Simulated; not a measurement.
Born–Oppenheimer molecular dynamics of CHF3 + HCN (or HNC) (8 atoms, charge 0, multiplicity 1). It starts from a relaxed structure.

The calculation used an electronic-structure code, UKS revPBE-D4/STO-3G.

* ensemble: NVE (velocity Verlet)
* time step: 2 fs
* steps asked: 40
* starting velocities drawn for: 300 K
* seed: 370233

First frame:

```xyz
8
Properties=species:S:1:pos:R:3
C 0.149 0.167 -1.944
N -0.993 -0.227 -1.854
H 1.159 0.527 -2.179
F 0.924 0.289 0.282
C -0.122 -0.112 1.172
F 0.339 -1.210 1.932
F -0.406 0.967 2.038
H -1.051 -0.400 0.553
```

What does the run give?

All steps were run.

```yaml
steps_done: 40
time_covered: 80 fs
mean_temperature_over_the_second_half: 166 K
spread_of_the_potential_energy_over_the_second_half: 4.0 meV per atom
mean_potential_energy_of_the_second_half_above_the_start: 14.1 meV per atom
```

The conserved energy stayed within 1.8 meV per atom of its start (net change 1.2 meV per atom), so the integration is sound. The temperature averaged 0.55 of the 300 K drawn at the start: a run that starts near a minimum puts about half its kinetic energy into the potential. A step of 2 fs is long for free X–H stretches (periods near 10 fs) and can bias their spread and the temperature. A run of 0.08 ps of so small a system gives no equilibrium averages. Limits of this set-up: minimal basis.

What happens to the structure?

The same pairs are bonded in the first frame and the last. Pairs count as bonded within 1.25 times the sum of covalent radii (0.12 Å more for H–H). This is one draw of velocities; another would differ in detail.

How do temperature and energy run in time?


```tsv
time (fs)	T (K)	potential energy less start (eV)	conserved less start (meV/atom)
0.0	300	0.000	0.00
4.0	178	0.104	1.22
8.0	123	0.149	1.52
12.0	171	0.108	0.93
16.0	185	0.095	0.70
20.0	137	0.140	1.77
24.0	175	0.108	1.41
28.0	162	0.116	1.06
32.0	140	0.130	0.82
36.0	129	0.144	1.42
40.0	165	0.113	1.12
44.0	208	0.077	0.65
48.0	217	0.068	0.42
52.0	104	0.163	1.43
56.0	103	0.163	1.32
60.0	196	0.086	0.75
64.0	187	0.095	0.95
68.0	148	0.132	1.74
72.0	210	0.081	1.42
76.0	156	0.123	1.33
80.0	130	0.142	1.22
```

Run time: 2.5 min on 1 thread of Arm Neoverse N1, on a shared host, peak memory 0.11 GiB.
